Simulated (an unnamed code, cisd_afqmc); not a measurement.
Species: SO, charge 0, triplet. SO (SMILES O=S, triplet).
B3LYP-D3(BJ)/def2-TZVP minimum from the unnamed code:
```
O
S 1 1.4899
```
Charge 0, spin multiplicity 3.

Atomisation energy term by term, kcal/mol (programs: unnamed code, cisd_afqmc). Radicals and triplets start from unrestricted determinants; spin-orbit coupling is neglected. Cores are frozen in correlated methods. Rows without X2C or -DK are non-relativistic. The Monte Carlo rows (phaseless AFQMC, CISD trial, step 0.005/hartree) carry one-sigma bars that omit the constraint's bias. Outlying blocks are dropped, and bars are widened where a walk drifts. Over all cases where full CI ran beside it in this data, AFQMC minus full CI had a median of +0.1 mEh and passed +0.4 mEh in a tenth of the cases. CBS(X,Y): correlation extrapolated as X^-3, Hartree-Fock from the larger set (Q,5: extrapolated as (X+1)exp(-9√X)). A bracket is a step between two methods taken in the basis named. '+ core + X2C': CCSD(T) terms for core correlation (cc-pwCVTZ, 1s frozen past Ne) and scalar relativity (cc-pVTZ-DK). The UHF reference of OS (O=S, triplet) is spin-contaminated (<S^2> up to 0.06 over the pure value in the sets run).

```tsv
term	basis	kcal/mol
Hartree-Fock	CBS(cc-pV(Q+d)Z,cc-pV(5+d)Z)	55.59
CCSD correlation	CBS(cc-pV(Q+d)Z,cc-pV(5+d)Z)	62.11
(T)	CBS(cc-pV(Q+d)Z,cc-pV(5+d)Z)	7.79
CCSDT(Q) - CCSD(T)	cc-pV(Q+d)Z	0.58
CCSDTQ - CCSDT(Q)	cc-pV(D+d)Z	-0.12
core correlation	cc-pwCVTZ	0.55
scalar relativity	X2C, cc-pVTZ-DK	-0.31
minus zero-point energy	B3LYP-D3(BJ)/def2-TZVP, harmonic	-1.65
sum: D0		124.5
```

The step beyond CCSD(T) by other levels: CCSDTQ in cc-pV(D+d)Z 0.81; AFQMC/CISD in cc-pV(D+d)Z 0.22 ± 0.27; CCSDT(Q) in cc-pV(D+d)Z 0.92; CCSDT(Q) in cc-pV(T+d)Z 0.60 kcal/mol.
